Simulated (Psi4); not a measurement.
# C2ClF3 (chlorotrifluoroethylene) at B2PLYP/cc-pVDZ (density fitting for correlation), part 2 of 2

Psi4 1.11.

## 3. The distorted shape at the same level

job.json

```json
{
 "schema_name": "qcschema_input",
 "schema_version": 1,
 "molecule": {
  "schema_name": "qcschema_molecule",
  "schema_version": 2,
  "symbols": ["F", "C", "F", "C", "F", "Cl"],
  "geometry": [1.10653858, -3.16919354, 0.41182046, -0.48035893, -1.285798, 0.6322948, -2.53367865, -1.9143776, 1.8515083, -0.03840868, 0.99982575, -0.28533731, 2.41609044, 1.55331708, -1.68257435, -2.07105479, 3.45526028, -0.01639148],
  "molecular_charge": 0,
  "molecular_multiplicity": 1,
  "fix_symmetry": "c1"
 },
 "driver": "energy",
 "model": {
  "method": "b2plyp",
  "basis": "cc-pVDZ"
 },
 "keywords": {
  "reference": "rks",
  "puream": true,
  "e_convergence": 1e-09,
  "d_convergence": 1e-08,
  "scf_type": "pk",
  "dft_radial_points": 99,
  "dft_spherical_points": 590,
  "num_frozen_docc": 10
 }
}
```

Started as:

```
$ psi4 --qcschema job.json -n 1 --memory 2200MB
```

stdout:

```text
Psi4 1.11 release

   => Loading Basis Set <=

    Name: CC-PVDZ
    Role: ORBITAL
    Keyword: BASIS

         ---------------------------------------------------------
                                   SCF
                              RKS Reference
                        1 Threads,   2098 MiB Core
         ---------------------------------------------------------

  ==> Geometry <==

    Molecular point group: c1
    Full point group: C1

    Geometry (in Bohr), charge = 0, multiplicity = 1:

       Center              X                  Y                   Z               Mass
    ------------   -----------------  -----------------  -----------------  -----------------
         F            1.622725596999    -3.603169634565     0.285714968551    18.998403162730
         C            0.035828086999    -1.719774094565     0.506189308551    12.000000000000
         F           -2.017491633001    -2.348353694565     1.725402808551    18.998403162730
         C            0.477778336999     0.565849655435    -0.411442801449    12.000000000000
         F            2.932277456999     1.119340985435    -1.808679841449    18.998403162730
         CL          -1.554867773001     3.021284185435    -0.142496971449    34.968852682000

  Running in c1 symmetry.

  Rotational constants: A =      0.13503  B =      0.07601  C =      0.04863 [cm^-1]
  Rotational constants: A =   4048.08942  B =   2278.66103  C =   1457.97178 [MHz]
  Nuclear repulsion =  288.950452641505080

  Charge       = 0
  Multiplicity = 1
  Electrons    = 56
  Nalpha       = 28
  Nbeta        = 28

  ==> Algorithm <==

  SCF Algorithm Type is PK.
  DIIS enabled.
  MOM disabled.
  Fractional occupation disabled.
  Guess Type is SAD.
  Energy threshold   = 1.00e-09
  Density threshold  = 1.00e-08
  Integral threshold = 1.00e-12

  ==> Primary Basis <==

  Basis Set: CC-PVDZ
    Blend: CC-PVDZ
    Number of shells: 38
    Number of basis functions: 88
    Number of Cartesian functions: 94
    Spherical Harmonics?: true
    Max angular momentum: 2

  ==> DFT Potential <==

   => LibXC <=

    Version 7.1.2

   => Composite Functional: B2PLYP <=

    B2PLYP Double Hybrid Exchange-Correlation Functional

    Deriv               =              1
    GGA                 =           TRUE
    Meta                =          FALSE

    Exchange Hybrid     =           TRUE
    MP2 Hybrid          =           TRUE

   => Exchange Functionals <=

    0.4700     XC_GGA_X_B88

   => Exact (HF) Exchange <=

    0.5300               HF

   => Correlation Functionals <=

    0.7300     XC_GGA_C_LYP

   => MP2 Correlation <=

    0.2700       MP2

   => LibXC Density Thresholds  <==

    XC_GGA_C_LYP:  1.00E-14
    XC_GGA_X_B88:  1.00E-15

   => Molecular Quadrature <=

    Radial Scheme          =       TREUTLER
    Pruning Scheme         =           NONE
    Nuclear Scheme         =       TREUTLER

    Blocking Scheme        =         OCTREE
    BS radius alpha        =              1
    Pruning alpha          =              1
    Radial Points          =             99
    Spherical Points       =            590
    Total Points           =         328251
    Total Blocks           =           2420
    Max Points             =            256
    Max Functions          =             88
    Weights Tolerance      =       1.00E-15

  ==> Integral Setup <==

  Using in-core PK algorithm.
   Calculation information:
      Number of atoms:                   6
      Number of AO shells:              38
      Number of primitives:            160
      Number of atomic orbitals:        94
      Number of basis functions:        88

      Integral cutoff                 1.00e-12
      Number of threads:                 1

  Performing in-core PK
  Using 15338972 doubles for integral storage.
  We computed 244770 shell quartets total.
  Whereas there are 274911 unique shell quartets.

  ==> DiskJK: Disk-Based J/K Matrices <==

    J tasked:                  Yes
    K tasked:                  Yes
    wK tasked:                  No
    Memory [MiB]:              899
    Schwarz Cutoff:          1E-12

  Cached 100.0% of DFT collocation blocks in 0.658 [GiB].

  Minimum eigenvalue in the overlap matrix is 2.5265025371E-03.
  Reciprocal condition number of the overlap matrix is 6.5284623382E-04.
    Using symmetric orthogonalization.

  ==> Pre-Iterations <==

  SCF Guess: Superposition of Atomic Densities via on-the-fly atomic UHF (no occupation information).

   -------------------------
    Irrep   Nso     Nmo
   -------------------------
     A         88      88
   -------------------------
    Total      88      88
   -------------------------

  ==> Iterations <==

                        Total Energy        Delta E     RMS |[F,P]|

   @RKS iter SAD:  -834.73843163487061   -8.34738e+02   0.00000e+00
   @RKS iter   1:  -835.08649226015882   -3.48061e-01   4.09587e-03 ADIIS/DIIS
   @RKS iter   2:  -835.09450020271038   -8.00794e-03   3.99335e-03 ADIIS/DIIS
   @RKS iter   3:  -835.13259943768628   -3.80992e-02   5.64838e-04 ADIIS/DIIS
   @RKS iter   4:  -835.13356134506762   -9.61907e-04   1.91527e-04 ADIIS/DIIS
   @RKS iter   5:  -835.13368031055711   -1.18965e-04   6.67500e-05 DIIS
   @RKS iter   6:  -835.13369868125312   -1.83707e-05   1.34567e-05 DIIS
   @RKS iter   7:  -835.13369944914405   -7.67891e-07   4.47497e-06 DIIS
   @RKS iter   8:  -835.13369952928963   -8.01456e-08   1.49612e-06 DIIS
   @RKS iter   9:  -835.13369953725908   -7.96945e-09   3.62910e-07 DIIS
   @RKS iter  10:  -835.13369953773167   -4.72596e-10   9.09554e-08 DIIS
   @RKS iter  11:  -835.13369953777374   -4.20641e-11   2.06488e-08 DIIS
   @RKS iter  12:  -835.13369953777601   -2.27374e-12   9.15426e-09 DIIS
  Energy and wave function converged.

  ==> Post-Iterations <==

   Electrons on quadrature grid:
      Ntotal   =   56.0000004636 ; deviation = 4.636e-07

    Orbital Energies [Eh]
    ---------------------

    Doubly Occupied:

       1A   -102.971790     2A    -25.449960     3A    -25.441960
       4A    -25.390574     5A    -10.844806     6A    -10.792690
       7A     -9.968655     8A     -7.608949     9A     -7.601070
      10A     -7.600723    11A     -1.501630    12A     -1.439644
      13A     -1.350703    14A     -1.044243    15A     -0.911266
      16A     -0.763759    17A     -0.706841    18A     -0.659422
      19A     -0.650819    20A     -0.576863    21A     -0.575556
      22A     -0.571179    23A     -0.548571    24A     -0.538828
      25A     -0.499564    26A     -0.453524    27A     -0.421540
      28A     -0.325479

    Virtual:

      29A      0.059726    30A      0.063636    31A      0.086179
      32A      0.209289    33A      0.340122    34A      0.385337
      35A      0.491706    36A      0.505201    37A      0.519507
      38A      0.544075    39A      0.570198    40A      0.604653
      41A      0.608124    42A      0.613449    43A      0.650877
      44A      0.681078    45A      0.766200    46A      0.791538
      47A      0.797198    48A      0.930977    49A      0.981106
      50A      1.031138    51A      1.074998    52A      1.137024
      53A      1.163725    54A      1.183775    55A      1.231390
      56A      1.299095    57A      1.363297    58A      1.373132
      59A      1.423866    60A      1.441511    61A      1.443979
      62A      1.508473    63A      1.542209    64A      1.566625
      65A      1.722664    66A      1.794081    67A      1.796480
      68A      1.980154    69A      2.030388    70A      2.249268
      71A      2.445046    72A      2.453058    73A      2.645740
      74A      3.652660    75A      3.663583    76A      3.674303
      77A      3.697916    78A      3.735767    79A      3.745752
      80A      3.771791    81A      3.810282    82A      3.896390
      83A      3.897194    84A      3.974162    85A      4.097365
      86A      4.177737    87A      4.338056    88A      4.384425

    Final Occupation by Irrep:
              A
    DOCC [    28 ]
    NA   [    28 ]
    NB   [    28 ]

  @RKS Final Energy:  -835.13369953777601

   => Energetics <=

    Nuclear Repulsion Energy =            288.9504526415050805
    One-Electron Energy =               -1729.6339695985277558
    Two-Electron Energy =                 639.2027651537699739
    DFT Exchange-Correlation Energy =     -33.6529477345232593
    Empirical Dispersion Energy =           0.0000000000000000
    VV10 Nonlocal Energy =                  0.0000000000000000
    Total Energy =                       -835.1336995377760104

Computation Completed

Properties will be evaluated at   0.000000,   0.000000,   0.000000 [a0]

Properties computed using the SCF density matrix

 Multipole Moments:

 ------------------------------------------------------------------------------------
     Multipole            Electronic (a.u.)      Nuclear  (a.u.)        Total (a.u.)
 ------------------------------------------------------------------------------------

 L = 1.  Multiply by 2.5417464519 to convert [e a0] to [Debye]
 Dipole X            :          0.0540331           -0.5135108           -0.4594777
 Dipole Y            :         -1.0104782            0.9486434           -0.0618348
 Dipole Z            :          0.2808534           -0.0320281            0.2488254
 Magnitude           :                                                    0.5261724

 ------------------------------------------------------------------------------------

	total time  =         18 seconds =       0.30 minutes

   => Loading Basis Set <=

    Name: (CC-PVDZ AUX)
    Role: RIFIT
    Keyword: DF_BASIS_MP2

	 --------------------------------------------------------
	                          DF-MP2
	      2nd-Order Density-Fitted Moller-Plesset Theory
	              RMP2 Wavefunction,   1 Threads

	 --------------------------------------------------------

   => Auxiliary Basis Set <=

  Basis Set: (CC-PVDZ AUX)
    Blend: CC-PVDZ-RI
    Number of shells: 114
    Number of basis functions: 356
    Number of Cartesian functions: 420
    Spherical Harmonics?: true
    Max angular momentum: 3

	 --------------------------------------------------------
	                 NBF =    88, NAUX =   356
	 --------------------------------------------------------
	   CLASS    FOCC     OCC    AOCC    AVIR     VIR    FVIR
	   PAIRS      10      28      18      60      60       0
	 --------------------------------------------------------

	-----------------------------------------------------------
	 ==================> DF-MP2 Energies <====================
	-----------------------------------------------------------
	 Reference Energy          =    -835.1336995377760104 [Eh]
	 Singles Energy            =      -0.0000000000000000 [Eh]
	 Same-Spin Energy          =      -0.3181032700618696 [Eh]
	 Opposite-Spin Energy      =      -0.8363556064472331 [Eh]
	 Correlation Energy        =      -1.1544588765091026 [Eh]
	 Total Energy              =    -836.2881584142851352 [Eh]
	-----------------------------------------------------------
	 ================> DF-SCS-MP2 Energies <==================
	-----------------------------------------------------------
	 SCS Same-Spin Scale       =       0.3333333333333333 [-]
	 SCS Opposite-Spin Scale   =       1.2000000000000000 [-]
	 SCS Same-Spin Energy      =      -0.1060344233539565 [Eh]
	 SCS Opposite-Spin Energy  =      -1.0036267277366797 [Eh]
	 SCS Correlation Energy    =      -1.1096611510906362 [Eh]
	 SCS Total Energy          =    -836.2433606888666873 [Eh]
	-----------------------------------------------------------

    B2PLYP Energy Summary
    ---------------------
    DFT Reference Energy                  =  -835.1336995377760104
    Scaled MP2 Correlation                =    -0.3117038966574577
    @Final double-hybrid DFT total energy =  -835.4454034344335014

	total time  =          0 seconds =       0.00 minutes

    Psi4 run time: 0:00:17.65
```

The result, in JSON:

```text
{
 "driver": "energy",
 "model": {
  "method": "b2plyp",
  "basis": "cc-pVDZ"
 },
 "success": true,
 "return_result": -835.4454034344335,
 "properties": {
  "calcinfo_nbasis": 88,
  "calcinfo_nmo": 88,
  "calcinfo_nalpha": 28,
  "calcinfo_nbeta": 28,
  "calcinfo_natom": 6,
  "nuclear_repulsion_energy": 288.9504526415051,
  "return_energy": -835.4454034344335,
  "scf_one_electron_energy": -1729.6339695985278,
  "scf_two_electron_energy": 639.20276515377,
  "scf_xc_energy": -33.65294773452326,
  "scf_dipole_moment": [-0.45947774081823245, -0.061834752529238646, 0.24882537571736396],
  "scf_total_energy": -835.133699537776,
  "scf_iterations": 12
 }
}
```

Wall time 20 s (1 thread of Intel Xeon Platinum 8259CL at 2.50GHz (Skylake/Cascade Lake), shared host); peak memory 1.1 GiB.

## 4. Results

The summary covers parts 1 to 2.

Level: B2PLYP/cc-pVDZ (density fitting for correlation), 10 core orbitals frozen.

| quantity | value |
| --- | --- |
| first shape: total energy | -835.46322 Eh |
| first shape: HOMO energy (SCF part's orbitals) | -8.43 eV |
| first shape: LUMO energy (SCF part's orbitals) | 2.06 eV |
| first shape: HOMO–LUMO gap (SCF part's orbitals) | 10.49 eV |
| distorted shape: total energy | -835.44540 Eh |
| distorted shape: HOMO energy (SCF part's orbitals) | -8.86 eV |
| distorted shape: LUMO energy (SCF part's orbitals) | 1.63 eV |
| distorted shape: HOMO–LUMO gap (SCF part's orbitals) | 10.48 eV |
| energy change with the C4–F5 bond stretched from 1.324 to 1.523 Å | 0.485 eV |

With the C4–F5 bond stretched from 1.324 to 1.523 Å the energy rises by 0.48 eV (46.8 kJ/mol). The first shape isn't relaxed at this level, so the change isn't measured from a minimum.
